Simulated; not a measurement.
Born–Oppenheimer molecular dynamics of H3P + N2 (6 atoms, charge 0, multiplicity 1). It starts from a relaxed structure.

Level of theory: RKS PBE/STO-3G.

- ensemble: NVT, Langevin thermostat
- time step: 0.5 fs
- steps asked: 266
- set temperature: 300 K
- friction: 0.01 /fs
- masses: H 2.014 u
- seed: 563204

First frame:

```xyz
6
Properties=species:S:1:pos:R:3
N -0.448 0.533 -2.950
N 0.295 0.152 -2.093
P -0.242 0.131 1.704
H -0.514 -1.218 1.351
H 1.157 -0.113 1.653
H -0.248 0.514 0.335
```

(1) What does the run give?

(2) What happens to the structure?

(3) How do temperature and energy run in time?

Results:

(1) The run went to its last step.

```
steps done                                               : 266
time covered                                             : 133 fs
mean temperature over the second half                    : 250 K
spread of the potential energy over the second half      : 4.5 meV per atom
mean potential energy of the second half above the start : 15.5 meV per atom
```

The mean temperature of the second half is 17 % below the set value. A run of 0.13 ps of so small a system gives no equilibrium averages. Limits of this set-up: minimal basis.

(2) The same pairs are bonded in the first frame and the last. Pairs count as bonded within 1.25 times the sum of covalent radii (0.12 Å more for H–H). This is one draw of velocities; another would differ in detail.

(3) 
```
time (fs)  T (K)  potential energy less start (eV)
      0.0    250                             0.000
      4.0    204                             0.035
      8.0    229                             0.017
     12.0    139                             0.040
     16.0    165                             0.028
     20.0    114                             0.024
     24.0    103                             0.024
     28.0    136                             0.027
     32.0    139                             0.052
     36.0    117                             0.047
     40.0    151                             0.046
     44.0    186                             0.034
     48.0    192                             0.060
     52.0    214                             0.069
     56.0    302                             0.078
     60.0    268                             0.072
     64.0    297                             0.050
     68.0    211                             0.084
     72.0    237                             0.067
     76.0    203                             0.066
     80.0    249                             0.063
     84.0    234                             0.097
     88.0    265                             0.074
     92.0    287                             0.098
     96.0    270                             0.113
    100.0    289                             0.097
    104.0    224                             0.130
    108.0    301                             0.067
    112.0    226                             0.141
    116.0    253                             0.089
    120.0    217                             0.106
    124.0    294                             0.048
    128.0    229                             0.117
    132.0    190                             0.130
```

The run took 98 s on 1 thread of Arm Neoverse V2 (shared host), peak memory 0.18 GiB.
